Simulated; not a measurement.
Reaction: C2H4O (SMILES C1CO1) → C2H3O (SMILES O1[CH]C1, doublet) + H (doublet) (the C-H bond breaks)
Each species at its own B3LYP-D3(BJ)/def2-TZVP minimum.

Total energies in hartree. UHF or UKS for unpaired electrons; spin-orbit terms are left out. Correlated methods leave the cores frozen. No relativity. Where a partner has so few electrons that a lower coupled-cluster level is exact, that level stands in.

```csv
species,HF/cc-pVTZ,CCSD(T)/cc-pVTZ,HF/cc-pVQZ,CCSD(T)/cc-pVQZ,CCSD(T)/cc-pVDZ,CCSDT(Q)/cc-pVDZ
1: C2H4O (SMILES C1CO1),-152.92582,-153.54365,-152.93709,-153.59103,-153.38090,-153.38268
"2: C2H3O (SMILES C1[CH]O1, doublet)",-152.28576,-152.86892,-152.29691,-152.91485,-152.71299,-152.71507
3: H (doublet),-0.49981,-0.49981,-0.49995,-0.49995,-0.49928,-0.49928
```

Task: Work out the bond dissociation energy (enthalpy at 298 K, B3LYP-D3(BJ) rigid-rotor harmonic-oscillator terms) in kJ/mol: take Hartree-Fock from cc-pVQZ, extrapolate the CCSD(T) correlation energy as X^-3 (X = 3, 4), and add CCSDT(Q) - CCSD(T) in cc-pVDZ. The further terms named in the bracket sum to -0.01107 hartree. 1 hartree = 2625.5 kJ/mol.

Result: 
Species 1: correlation (64·(-0.65394) - 27·(-0.61783))/37 = -0.68029; step -0.00178; E1 = -152.93709 + (-0.68029) + (-0.00178) = -153.61916
Species 2: correlation (64·(-0.61794) - 27·(-0.58316))/37 = -0.64332; step -0.00208; E2 = -152.29691 + (-0.64332) + (-0.00208) = -152.94231
Species 3: correlation (64·(0.00000) - 27·(0.00000))/37 = 0.00000; step +0.00000; E3 = -0.49995 + (0.00000) + (+0.00000) = -0.49995
-1·E1 +1·E2 +1·E3 -0.01107 = 0.16583 hartree = 435.4 kJ/mol.
